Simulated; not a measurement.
Consider the formal exchange of groups at a C–F bond: `FC(F)F` + `C#CC` → `CC#CC(F)F` + H–F.

Gas-phase electronic energies from the program, PBE0-D4/def2-TZVP geometries. CCSD(T)/CBS adds triple-zeta CCSD(T) − MP2 to the extrapolated MP2 energy (def2 sets, frozen cores). This one scheme is used for every species. Functionals use def2-TZVPP.

`FC(F)F`:

```xyz
5

F     0.486   -0.130   -1.211
C     0.037   -0.028    0.038
F    -0.067    1.264    0.345
F    -1.174   -0.576    0.098
H     0.718   -0.530    0.730
```

`C#CC`:

Cartesian coordinates in Å:
```
C -1.563 0.111 -0.660
C -0.460 0.033 -0.194
C 0.873 -0.062 0.368
H -2.541 0.181 -1.073
H 0.952 -0.921 1.039
H 1.620 -0.178 -0.419
H 1.119 0.836 0.939
```

`CC#CC(F)F`:

Cartesian coordinates in Å:
```
C -1.929 -0.699 0.291
C -0.587 -0.200 0.083
C 0.532 0.200 -0.083
C 1.867 0.729 -0.311
F 2.511 0.939 0.866
F 2.617 -0.146 -1.029
H -2.672 0.053 0.015
H -2.083 -0.964 1.339
H -2.105 -1.592 -0.314
H 1.849 1.679 -0.856
```

H–F:

```xyz
2

F     0.116   -0.342    0.285
H    -0.116    0.342   -0.285
```

| level | ΔE (eV) |
| --- | --- |
| BHLYP-D4 | 0.14 |
| ωB97M-V | 0.13 |
| BLYP | 0.10 |
| HF/def2-TZVPP | 0.31 |

Problem. What does CCSD(T)/CBS give? (An estimate is asked.)

Solution. The program gave: +0.03 eV. The listed levels differ from it by 0.11, 0.10, 0.07, 0.28 eV.

Problem. What do rigid-rotor, harmonic-oscillator terms from PBE0-D4/def2-TZVP frequencies (298.15 K, 1 bar) make of the CCSD(T)/CBS value? (An estimate is asked.)

Solution. The calculation gave: ΔZPE = -0.04 eV, ΔH = +0.03 eV, ΔS = 19 J/(mol·K), ΔG = -0.03 eV. Modes under 50 cm⁻¹ make the entropy rough.

Largest T1 diagnostic among the species: 0.012.

At CCSD(T), def2-SVP lies +0.23 eV from the extrapolated value and def2-TZVPP +0.06 eV. The D4 term adds −0.04 eV with B3LYP and −0.03 eV with PBE0; it sums over pairs of atoms, weighted by their polarisabilities, and B3LYP, whose exchange is more repulsive, gets the larger term. From BLYP to BHLYP (50 % exact exchange), in def2-TZVPP and without D4, ΔE moves by +0.07 eV.

B3LYP here is the variant with VWN-RPA as its local correlation; programs differ in this.

CCSD(T)/CBS has its own doubt, a few kJ/mol and more with outer-core shells, so smaller differences from it don't rank the levels.

Wall-clock times of runs on species here (2 to 10 atoms): CCSD(T)/def2-SVP single point (4 runs), 0.15 to 7.5 s each; PBE0-D4/def2-TZVPP single point (4 runs), 0.15 to 2.7 s each; B97M-V/def2-TZVPP single point (4 runs), 0.45 to 7.5 s each; wB97M-V/def2-TZVPP single point (4 runs), 0.55 to 9.5 s each; CCSD(T)/def2-TZVPP single point (4 runs), 0.25 s to 3 min each; PBE0-D4/def2-TZVP vibrational analysis (4 runs), 1.2 s to 2.6 min each. They ran on 2 to 4 threads of various AMD EPYC and Arm Neoverse processors (where recorded). Some hosts were shared, so the times are rough. The program was a development build.
